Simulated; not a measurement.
For 1T (CdI2-type) HfTe₂, revPBE (plane waves, PAW) gives:

| Item | Value |
|---|---|
| lattice parameter a | 4.025 Å |
| c axis length | 9.666 Å |
| formation enthalpy | -0.860 eV/atom |

Problem. What does PBE0 (PAW) give for the same quantities?

Solution. 
- lattice constant a: 4.004 Å (decreases slightly)
- lattice parameter c: 7.122 Å (decreases strongly)
- formation enthalpy: -1.017 eV/atom (moves by -0.157 eV/atom)

Changes are worked out from the printed values.

Unless a cell is named, each level is at its own relaxed cell (revPBE 45.20, PBE0 32.96 Å³/atom).

Levels without +SOC leave out spin–orbit coupling, which shifts energies and cells of such heavy elements.

Caveats: the tellurium that serves as reference has a cell well above its measured volume (revPBE, PBE0); neither level has a dispersion term, and revPBE hardly binds the layers, so its c axis lies on a very flat energy curve, is poorly determined and is no real layer spacing, and the size of the fall in c to PBE0 is just as uncertain; the relaxation could not lower the start's symmetry, so the cell can be a saddle point above a distorted one (revPBE, PBE0). The program's density-functional and Hartree–Fock values are scalar-relativistic unless marked +SOC, with PAW data made under PBE.
